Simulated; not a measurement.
**Nudged elastic band run: CH₆BCl**

The input (input.yaml):

```yaml
crystal:
  periodic: [false, false, false]
  atoms:
    - { symbol: B, position_ang: [-0.167879, 0.385399, -0.016694] }
    - { symbol: H, position_ang: [-0.269914, 0.569245, 1.169115] }
    - { symbol: H, position_ang: [0.925757, 0.481391, -0.506349] }
    - { symbol: C, position_ang: [-1.448113, 0.155318, -0.900631] }
    - { symbol: H, position_ang: [-2.242487, -0.385413, -0.382725] }
    - { symbol: H, position_ang: [-1.842735, 1.160305, -1.114701] }
    - { symbol: H, position_ang: [-1.247871, -0.31998, -1.861933] }
    - { symbol: Cl, position_ang: [0.399988, -2.783801, 1.014529] }
    - { symbol: H, position_ang: [0.547553, -2.186166, 2.12839] }
basis:
  gaussian: { orbitals: def2-SVP }
hamiltonian:
  xc: hf
neb:
  order_check: false
  images: 5
  f_tol: 0.03
  max_iterations: 60
  final_atoms:
    - { symbol: B, position_ang: [0.02017998, -0.40800412, -1.01413758] }
    - { symbol: H, position_ang: [0.05127802, -0.62324104, 3.91913848] }
    - { symbol: H, position_ang: [0.94453478, 0.17805238, -1.49607314] }
    - { symbol: C, position_ang: [-1.46281068, 0.05177179, -1.22197697] }
    - { symbol: H, position_ang: [-2.20579867, -0.61967147, -0.79269578] }
    - { symbol: H, position_ang: [-1.58257161, 1.04405183, -0.7710888] }
    - { symbol: H, position_ang: [-1.66485042, 0.18099104, -2.29016327] }
    - { symbol: Cl, position_ang: [0.42965299, -1.8264387, -0.03328129] }
    - { symbol: H, position_ang: [0.12468461, -0.90121372, 3.22927934] }
  initial_path:
    images:
      - { positions_ang: [[-0.167879, 0.385399, -0.016694], [-0.269914, 0.569245, 1.169115], [0.925757, 0.481391, -0.506349], [-1.448113, 0.155318, -0.900631], [-2.242487, -0.385413, -0.382725], [-1.842735, 1.160305, -1.114701], [-1.247871, -0.31998, -1.861933], [0.399988, -2.783801, 1.014529], [0.547553, -2.186166, 2.12839]] }
      - { positions_ang: [[-0.11009054, 0.25336361, -0.01021656], [-0.17974397, 0.37456456, 1.29365171], [0.96307441, 0.3118034, -0.53391039], [-1.42452509, 0.1088615, -0.867617], [-2.14654225, -0.55863962, -0.44737199], [-1.88410805, 1.07533456, -0.90836621], [-1.22235421, -0.19129852, -1.87165901], [0.28578229, -2.54306274, 0.90254039], [0.37280641, -1.75462875, 1.97195007]] }
      - { positions_ang: [[-0.05230208, 0.12132823, -0.00373912], [-0.08957394, 0.17988412, 1.41818841], [1.00039183, 0.14221581, -0.56147178], [-1.40093717, 0.06240501, -0.83460301], [-2.0505975, -0.73186625, -0.51201897], [-1.9254811, 0.99036412, -0.70203141], [-1.19683743, -0.06261704, -1.88138502], [0.17157659, -2.30232448, 0.79055177], [0.19805982, -1.32309151, 1.81551013]] }
      - { positions_ang: [[0.00548637, -0.01070716, 0.00273831], [0.00059609, -0.01479633, 1.54272512], [1.03770924, -0.02737179, -0.58903317], [-1.37734926, 0.01594851, -0.80158901], [-1.95465276, -0.90509287, -0.57666596], [-1.96685415, 0.90539368, -0.49569662], [-1.17132064, 0.06606444, -1.89111102], [0.05737088, -2.06158622, 0.67856316], [0.02331323, -0.89155426, 1.6590702]] }
      - { positions_ang: [[0.01038424, -0.14313948, -0.33622032], [0.01749007, -0.21761123, 2.33486291], [1.00665109, 0.04110293, -0.89137983], [-1.4058364, 0.0278896, -0.94171833], [-2.03836806, -0.8099524, -0.6486759], [-1.83875997, 0.95161307, -0.58749401], [-1.33583057, 0.1043733, -2.02412844], [0.18146492, -1.98320371, 0.44128167], [0.05710369, -0.89477408, 2.18247325]] }
      - { positions_ang: [[0.01528211, -0.2755718, -0.67517895], [0.03438404, -0.42042613, 3.1270007], [0.97559294, 0.10957766, -1.19372648], [-1.43432354, 0.0398307, -1.08184765], [-2.12208337, -0.71481194, -0.72068584], [-1.71066579, 0.99783245, -0.6792914], [-1.50034049, 0.14268217, -2.15714585], [0.30555895, -1.90482121, 0.20400019], [0.09089415, -0.8979939, 2.70587629]] }
      - { positions_ang: [[0.02017998, -0.40800412, -1.01413758], [0.05127802, -0.62324104, 3.91913848], [0.94453478, 0.17805238, -1.49607314], [-1.46281068, 0.05177179, -1.22197697], [-2.20579867, -0.61967147, -0.79269578], [-1.58257161, 1.04405183, -0.7710888], [-1.66485042, 0.18099104, -2.29016327], [0.42965299, -1.8264387, -0.03328129], [0.12468461, -0.90121372, 3.22927934]] }
```

Launched with:

```bash
$ dft run input.yaml --threads 1 --pin off --max-ram 2048MiB --backend cpu --events-out ev --progress --plain --runs-dir out
```

Output, in part (warnings, iteration lines, the closing report on the highest movable image, with atoms numbered from 0):

```
NEB end point (image 0): max|allowed force component| = 1.552e-2 eV/Å (the criterion of neb.relax_end_points is 1.000e-2)
NEB end point (image 6): max|allowed force component| = 2.461e-2 eV/Å (the criterion of neb.relax_end_points is 1.000e-2)
NEB iter   1: max|band force component| = 5.101e0 eV/Å  barrier→ = 2.8188 eV  barrier← = 3.4911 eV  Δτ_max = 0.2000 Å  (235 SCF iters)
NEB iter   2: max|band force component| = 3.227e0 eV/Å  barrier→ = 2.1254 eV  barrier← = 2.7977 eV  Δτ_max = 0.1995 Å  (162 SCF iters)
NEB iter   3: max|band force component| = 2.501e0 eV/Å  barrier→ = 1.0219 eV  barrier← = 1.6942 eV  Δτ_max = 0.2000 Å  (159 SCF iters)
NEB iter   4: max|band force component| = 2.229e0 eV/Å  barrier→ = 0.9182 eV  barrier← = 1.5904 eV  Δτ_max = 0.1994 Å  (158 SCF iters)
NEB iter   5: max|band force component| = 2.982e0 eV/Å  barrier→ = 1.1240 eV  barrier← = 1.7963 eV  Δτ_max = 0.1005 Å  (158 SCF iters)
NEB iter   6: max|band force component| = 6.947e-1 eV/Å  barrier→ = 0.9710 eV  barrier← = 1.6432 eV  Δτ_max = 0.1990 Å  (162 SCF iters)
NEB iter   7: max|band force component| = 1.149e0 eV/Å  barrier→ = 0.8485 eV  barrier← = 1.5208 eV  CI = image 2  Δτ_max = 0.1489 Å  (161 SCF iters)
NEB iter   8: max|band force component| = 1.349e0 eV/Å  barrier→ = 1.1711 eV  barrier← = 1.8433 eV  CI = image 2  Δτ_max = 0.2000 Å  (151 SCF iters)
NEB iter   9: max|band force component| = 1.152e0 eV/Å  barrier→ = 1.3450 eV  barrier← = 2.0173 eV  CI = image 2  Δτ_max = 0.0812 Å  (150 SCF iters)
NEB iter  10: max|band force component| = 7.772e-1 eV/Å  barrier→ = 1.3026 eV  barrier← = 1.9748 eV  CI = image 2  Δτ_max = 0.0837 Å  (153 SCF iters)
NEB iter  11: max|band force component| = 2.986e-1 eV/Å  barrier→ = 1.2624 eV  barrier← = 1.9346 eV  CI = image 2  Δτ_max = 0.0999 Å  (153 SCF iters)
NEB iter  12: max|band force component| = 4.643e-1 eV/Å  barrier→ = 1.2452 eV  barrier← = 1.9174 eV  CI = image 2  Δτ_max = 0.0500 Å  (152 SCF iters)
NEB iter  13: max|band force component| = 2.136e-1 eV/Å  barrier→ = 1.2350 eV  barrier← = 1.9073 eV  CI = image 2  Δτ_max = 0.1000 Å  (159 SCF iters)
NEB iter  14: max|band force component| = 2.373e-1 eV/Å  barrier→ = 1.2165 eV  barrier← = 1.8887 eV  CI = image 2  Δτ_max = 0.0501 Å  (153 SCF iters)
NEB iter  15: max|band force component| = 2.002e-1 eV/Å  barrier→ = 1.2093 eV  barrier← = 1.8816 eV  CI = image 2  Δτ_max = 0.0501 Å  (156 SCF iters)
NEB iter  16: max|band force component| = 1.198e-1 eV/Å  barrier→ = 1.2038 eV  barrier← = 1.8761 eV  CI = image 2  Δτ_max = 0.0500 Å  (155 SCF iters)
NEB iter  17: max|band force component| = 9.974e-2 eV/Å  barrier→ = 1.2004 eV  barrier← = 1.8727 eV  CI = image 2  Δτ_max = 0.0500 Å  (151 SCF iters)
NEB iter  18: max|band force component| = 7.479e-2 eV/Å  barrier→ = 1.1991 eV  barrier← = 1.8714 eV  CI = image 2  Δτ_max = 0.0500 Å  (156 SCF iters)
NEB iter  19: max|band force component| = 5.403e-2 eV/Å  barrier→ = 1.1990 eV  barrier← = 1.8712 eV  CI = image 2  Δτ_max = 0.0500 Å  (142 SCF iters)
NEB iter  20: max|band force component| = 1.187e-1 eV/Å  barrier→ = 1.1989 eV  barrier← = 1.8712 eV  CI = image 2  Δτ_max = 0.0217 Å  (152 SCF iters)
NEB iter  21: max|band force component| = 6.573e-2 eV/Å  barrier→ = 1.1989 eV  barrier← = 1.8712 eV  CI = image 2  Δτ_max = 0.0250 Å  (162 SCF iters)
NEB iter  22: max|band force component| = 1.233e-1 eV/Å  barrier→ = 1.1989 eV  barrier← = 1.8712 eV  CI = image 2  Δτ_max = 0.0125 Å  (143 SCF iters)
NEB iter  23: max|band force component| = 3.439e-2 eV/Å  barrier→ = 1.1989 eV  barrier← = 1.8712 eV  CI = image 2  Δτ_max = 0.0130 Å  (134 SCF iters)
NEB iter  24: max|band force component| = 2.323e-2 eV/Å  barrier→ = 1.1989 eV  barrier← = 1.8712 eV  CI = image 2  Δτ_max = 0.0000 Å  (292 SCF iters)
Total energy: -14293.96342885 eV, -525.2934672139 hartree
Atom 0 at    -0.040728    -0.143098     0.095478 Å, force     0.000368     0.000501    -0.001741 eV/Å
Atom 1 at    -0.210159     0.032907     1.377650 Å, force    -0.000341     0.000593     0.001106 eV/Å
Atom 2 at     1.023783     0.294978    -0.208674 Å, force    -0.000050     0.000007     0.000116 eV/Å
Atom 3 at    -1.377909    -0.008835    -0.727584 Å, force    -0.000292    -0.000531    -0.000395 eV/Å
Atom 4 at    -2.214203    -0.551984    -0.286437 Å, force     0.000173     0.000164     0.000028 eV/Å
Atom 5 at    -1.653297     1.048822    -0.788580 Å, force     0.000125     0.000094     0.000063 eV/Å
Atom 6 at    -1.236302    -0.367608    -1.749061 Å, force    -0.000124     0.000121     0.000220 eV/Å
Atom 7 at     0.357703    -2.254952     0.512898 Å, force    -0.000273     0.000845     0.000538 eV/Å
Atom 8 at     0.005409    -0.973933     1.303311 Å, force     0.000413    -0.001792     0.000065 eV/Å
Dipole moment:    -0.160820     0.311391     0.149148 e Å
```

The forces met the threshold. Neighbouring images differ by up to 1.6 eV, so the band resolves the path poorly. A vibrational analysis at the climbing image gives one clearly imaginary mode, 1302i cm⁻¹: a first-order saddle point. The orbitals stay closed-shell, which can raise the energy where a bond breaks towards radicals; this wasn't checked here.

Final band (atoms are numbered from 1 in the order of the input):

```json
{"image": "0", "path coordinate (Å)": "0.00", "energy (kJ/mol)": "0.0", "B1–H2 (Å)": "1.20", "Cl8–H9 (Å)": "1.27", "B1–Cl8 (Å)": "3.38"}
{"image": "1", "path coordinate (Å)": "1.03", "energy (kJ/mol)": "9.7", "B1–H2 (Å)": "1.21", "Cl8–H9 (Å)": "1.28", "B1–Cl8 (Å)": "2.99"}
{"image": "2", "path coordinate (Å)": "2.07", "energy (kJ/mol)": "115.7", "B1–H2 (Å)": "1.31", "Cl8–H9 (Å)": "1.55", "B1–Cl8 (Å)": "2.19"}
{"image": "3", "path coordinate (Å)": "3.23", "energy (kJ/mol)": "-39.7", "B1–H2 (Å)": "2.26", "Cl8–H9 (Å)": "2.55", "B1–Cl8 (Å)": "1.79"}
{"image": "4", "path coordinate (Å)": "4.39", "energy (kJ/mol)": "-63.1", "B1–H2 (Å)": "3.24", "Cl8–H9 (Å)": "3.36", "B1–Cl8 (Å)": "1.77"}
{"image": "5", "path coordinate (Å)": "5.55", "energy (kJ/mol)": "-64.5", "B1–H2 (Å)": "4.20", "Cl8–H9 (Å)": "3.43", "B1–Cl8 (Å)": "1.77"}
{"image": "6", "path coordinate (Å)": "6.71", "energy (kJ/mol)": "-64.9", "B1–H2 (Å)": "4.94", "Cl8–H9 (Å)": "3.40", "B1–Cl8 (Å)": "1.77"}
```

Run time: 110 s on 1 thread of Arm Neoverse V1, on a shared host, peak memory 0.18 GiB.
